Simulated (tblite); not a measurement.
# IPEA1-xTB run of C2H4FNS (SMILES NC(F)C=S)

What is the vertical singlet–triplet gap of C2H4FNS at IPEA1-xTB? 

Program for the calculation: tblite 0.8.0.

32 further runs of the same task are left out: 32 set aside as unsound or not needed.

## Step 1: The system as given

C2H4FNS: 9 atoms, total charge 0, spin state singlet. SMILES: `NC(F)C=S`. Geometry: relaxed at GFN2-xTB. This is one conformer, not always the lowest.

Bond lengths: N1–C2 1.411 Å, C2–F3 1.416 Å, C2–C4 1.499 Å, C4–S5 1.606 Å, N1–H6 1.012 Å, N1–H7 1.013 Å, C2–H8 1.096 Å, C4–H9 1.086 Å. Some angles: N1–C2–F3 112.0°, N1–C2–C4 109.9°, F3–C2–C4 107.5°, C2–C4–S5 123.4°, N1–C2–H8 110.4°, F3–C2–H8 105.5°, C4–C2–H8 111.5°, C2–N1–H6 112.5°, C2–N1–H7 112.3°, C2–C4–H9 115.4°.

## Step 2: Energy and gradient at IPEA1-xTB

run.py reads:

```python
import json
import numpy as np
from ase import Atoms
from ase.units import Bohr
from tblite.ase import TBLite
from ase.units import Debye

mol = Atoms(["N", "C", "F", "C", "S", "H", "H", "H", "H"], positions=Bohr * np.array([
    [0.558168, 1.338417, 1.885569],
    [-0.771518, -0.380610, 0.339244],
    [-0.573967, -2.894928, 1.234577],
    [0.282325, -0.326242, -2.290518],
    [-1.021435, 1.174238, -4.584816],
    [-0.151197, 1.429370, 3.658396],
    [2.431246, 0.952176, 1.955904],
    [-2.797173, 0.053026, 0.354210],
    [2.043550, -1.345447, -2.552548],
]))
start = mol.get_positions()

mol.calc = TBLite(method="IPEA1-xTB", charge=0, accuracy=0.1, spin_polarization=1.0)
print(f"E: {mol.get_potential_energy():.6f} eV")
print(f"Dipole: {np.linalg.norm(mol.get_dipole_moment()) / Debye:.4f} D")
for a, q in zip(mol, mol.get_charges()):
    print(f"{a.symbol}{a.index + 1} {q:+.4f}")
print("Forces (eV/angstrom):")
for a, F in zip(mol, mol.get_forces()):
    print(f"{a.symbol:<2} {F[0]:11.6f} {F[1]:11.6f} {F[2]:11.6f}")
json.dump(dict(energy=mol.get_potential_energy(), forces=mol.get_forces().tolist(), dipole=mol.get_dipole_moment().tolist(), charges=mol.get_charges().tolist(),
               symbols=mol.get_chemical_symbols(), start=start.tolist(), final=mol.positions.tolist()), open("results.json", "w"))
```

Command:

```
$ python run.py
```

Output:

```text
------------------------------------------------------------
  cycle        total energy    energy error   density error
------------------------------------------------------------
      1     -19.70098861296  -1.9891584E+01   3.4393539E-01
      2     -19.80699593732  -1.0600732E-01   2.5187193E-01
      3     -19.87492318574  -6.7927248E-02   1.5554254E-01
      4     -19.94968905818  -7.4765872E-02   7.8744306E-02
      5     -19.98964857551  -3.9959517E-02   1.3902879E-02
      6     -19.99125170426  -1.6031287E-03   2.2149271E-03
      7     -19.99128159853  -2.9894271E-05   3.5643622E-04
      8     -19.99128226152  -6.6298801E-07   1.0280179E-04
      9     -19.99128225209   9.4274419E-09   7.9917591E-05
     10     -19.99128229415  -4.2058851E-08   1.2345544E-05
     11     -19.99128229524  -1.0962573E-09   2.5683375E-06
     12     -19.99128229529  -4.8075322E-11   1.2338883E-07
------------------------------------------------------------

 total:                                   0.025 sec
E: -543.990500 eV
Dipole: 2.3694 D
N1 -0.3190
C2 +0.1582
F3 -0.2319
C4 +0.0641
S5 -0.1588
H6 +0.1679
H7 +0.1667
H8 +0.0777
H9 +0.0752
Forces (eV/angstrom):
N    -0.032999    0.146823   -0.255636
C    -0.419842    0.175670   -0.729331
F     0.129916    0.017660    0.149591
C     0.452012   -0.473054    0.680434
S    -0.353823    0.363651   -0.356419
H    -0.148734   -0.034405    0.361904
H     0.282603   -0.118981    0.051805
H     0.188808   -0.079690    0.060527
H    -0.097940    0.002325    0.037125
```

Wall time 0.43 s (1 thread of Intel Xeon at 2.50GHz (Skylake/Cascade Lake), shared host).

## Step 3: The triplet, same level

start.xyz reads:

```xyz
9

N      0.295370     0.708260     0.997800
C     -0.408270    -0.201410     0.179520
F     -0.303730    -1.531930     0.653310
C      0.149400    -0.172640    -1.212090
S     -0.540520     0.621380    -2.426180
H     -0.080010     0.756390     1.935940
H      1.286560     0.503870     1.035020
H     -1.480200     0.028060     0.187440
H      1.081400    -0.711980    -1.350750
```

script.py reads:

```python
# IPEA1-xTB energy and gradient with ASE
import json
import numpy as np
from ase.io import read
from tblite.ase import TBLite
from ase.units import Debye

molecule = read("start.xyz")
start = molecule.get_positions()

molecule.calc = TBLite(
    method="IPEA1-xTB",
    multiplicity=3,
    accuracy=0.1,
    spin_polarization=1.0,
)
print(f"E: {molecule.get_potential_energy():.6f} eV")
print(f"Dipole: {np.linalg.norm(molecule.get_dipole_moment()) / Debye:.4f} D")
print("Charges:", np.round(molecule.get_charges(), 4))
print("Forces (eV/angstrom):")
for a, F in zip(molecule, molecule.get_forces()):
    print(f"{a.symbol:<2} {F[0]:11.6f} {F[1]:11.6f} {F[2]:11.6f}")
json.dump(dict(energy=molecule.get_potential_energy(), forces=molecule.get_forces().tolist(), dipole=molecule.get_dipole_moment().tolist(), charges=molecule.get_charges().tolist(),
               symbols=molecule.get_chemical_symbols(), start=start.tolist(), final=molecule.positions.tolist()), open("results.json", "w"))
```

Command:

```
$ python script.py
```

Output:

```text
------------------------------------------------------------
  cycle        total energy    energy error   density error
------------------------------------------------------------
      1     -19.66293557987  -1.9853531E+01   3.9599926E-01
      2     -19.83716032697  -1.7422475E-01   2.3673768E-01
      3     -19.81419102828   2.2969299E-02   1.2945287E-01
      4     -19.90499195677  -9.0800928E-02   1.9130577E-02
      5     -19.90623491281  -1.2429560E-03   8.9746017E-03
      6     -19.90653576278  -3.0084997E-04   2.7842895E-03
      7     -19.90656059442  -2.4831648E-05   9.3175576E-04
      8     -19.90656096536  -3.7093513E-07   2.6482232E-04
      9     -19.90656113045  -1.6509238E-07   1.1646857E-04
     10     -19.90656117149  -4.1039829E-08   7.1339484E-05
     11     -19.90656119398  -2.2491438E-08   1.3828196E-05
     12     -19.90656119491  -9.2726893E-10   2.1469890E-06
     13     -19.90656119493  -1.6804336E-11   1.2816303E-06
------------------------------------------------------------

 total:                                   0.027 sec
E: -541.685121 eV
Dipole: 1.8140 D
Charges: [-0.3242  0.1634 -0.2309 -0.0351 -0.0454  0.1653  0.1618  0.0709  0.0741]
Forces (eV/angstrom):
N    -0.052696    0.086426   -0.050882
C    -0.397194    0.356872   -0.796001
F     0.104741    0.013197    0.192163
C     1.744848   -2.006643    2.565583
S    -1.470377    1.606913   -2.390713
H    -0.164678   -0.015116    0.422592
H     0.276661   -0.119497    0.043952
H     0.212677   -0.089730    0.084611
H    -0.253982    0.167579   -0.071304
```

Wall time 1.6 s (1 thread of Intel Xeon at 2.50GHz (Skylake/Cascade Lake), shared host); peak memory 0.091 GiB.

## Step 4: Summary of results

Level: IPEA1-xTB.

```
                                        quantity         value
                           singlet: total energy  -19.99128 Eh
                          singlet: dipole moment        2.37 D
               singlet: largest force on an atom    0.944 eV/Å
                           triplet: total energy  -19.90656 Eh
                          triplet: dipole moment        1.81 D
               triplet: largest force on an atom    3.695 eV/Å
vertical energy of the triplet above the singlet      2.305 eV
```

What this shows: At this shape the triplet lies 2.31 eV (222 kJ/mol) above the singlet. The largest force (singlet) is 0.94 eV/Å: the shape isn't a stationary point for this species at this level. Mulliken charges (triplet) run from -0.32 on N1 to +0.17 on H6.
